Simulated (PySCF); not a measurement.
Bonds broken one at a time in the series ethynyl-X. Isolated molecules, 0 K electronic values unless said otherwise. One relaxed conformer stands for each flexible species; it need not be the lowest. Strings in code marks are SMILES.

Computed with PBE-D3(BJ)/def2-TZVP run with PySCF 2.14.0. 

| species | dipole moment (D) |
|---|---|
| whole molecule (`C#C`) | 0.00 |
| whole molecule (`C#CC`) | 0.86 |
| radical fragment (`[F]`) | ? |
| whole molecule (`C#COC`) | 2.01 |
| whole molecule (`C#CN`) | 1.94 |
| radical fragment (`O=[C]O` (O–C–O–H torsion 0°)) | – |
| whole molecule (`SC#C`) | 0.82 |
| radical fragment (`C[S]`) | 1.75 |

Fill in the missing entries.


- radical fragment (`[F]`), dipole moment (D): 0.00
